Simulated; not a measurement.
Cartesian coordinates (Å):
```xyz
8

C     -0.9633    -0.0454     0.0287
C      0.4963     0.3066    -0.0566
O      0.9572     1.4158    -0.2313
O      1.2849    -0.8003     0.0895
H     -1.1794    -0.5149     0.9986
H     -1.5667     0.8584    -0.0938
H     -1.2185    -0.7782    -0.7496
H      2.2083    -0.4791     0.0213
```
Charge 0, spin multiplicity 1.

These are frozen-core CCSD(T)/aug-cc-pVTZ // PBE-D3(BJ)/def2-TZVPD in values and carry that method's errors.

HF energy: -227.90309 Ha
MP2 correlation energy: -0.81909 Ha

Question: Estimate the CCSD correlation energy, the (T) correction, the total energy and the T1 diagnostic.

Answer: 
```yaml
CCSD correlation energy: -0.83228 Ha
"(T) correction": -0.03591 Ha
CCSD(T) total energy: -228.77128 Ha
T1 diagnostic: 0.015
```
